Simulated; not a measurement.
Stretching the O1–O2 bond in O2 (multiplicity 3 held). Energies count from the point at 1.204 Å.


R- and RO- levels are restricted; in cc, def2 and unpolarised 6-31G sets they are followed outwards from rest. Unrestricted levels (U-) break spin symmetry where that is lower. Active spaces are followed from rest. Curves can end on different states.

Correlated levels freeze the cores.

The values were computed with an electronic-structure code.

Energies in kcal/mol.

```
R (Å)  U-PBE/cc-pVTZ  RO-B3LYP/cc-pVTZ  U-MP2/cc-pVTZ  FIC-MRCISD+Q on CASSCF(12,8)/cc-pVTZ
-----  -------------  ----------------  -------------  ------------------------------------
0.963          105.2              98.5          103.8                                 102.6
1.084           21.1              17.8     (withheld)                                  19.7
1.204            0.0               0.0            0.0                                   0.0
1.325            6.7               9.9           29.2                                   7.6
1.445           25.1              31.4           59.5                                  25.8
1.626           59.2              69.7          119.4                                  57.4
1.806           92.2             106.5          139.8                                  84.2
2.107          133.8             156.0     (withheld)                                 108.7
2.408          148.1             190.3          148.2                                 111.7
2.770          155.5             216.4          148.7                                 112.0
3.251          158.5             235.7          148.7                                 112.1
3.854          159.8             247.3     (withheld)                                 112.2
4.817          160.3             254.4          149.0                                 112.3
```

Question: Complete the blanks.

Answer: 
- 1.084, U-MP2/cc-pVTZ: 20.8
- 2.107, U-MP2/cc-pVTZ: 147.0
- 3.854, U-MP2/cc-pVTZ: 148.9

Doubts at one or more of the structures used: a spin-contaminated determinant (U-PBE/cc-pVTZ, U-MP2/cc-pVTZ); a restricted determinant that unrestricted orbitals would lower (RO-B3LYP/cc-pVTZ).
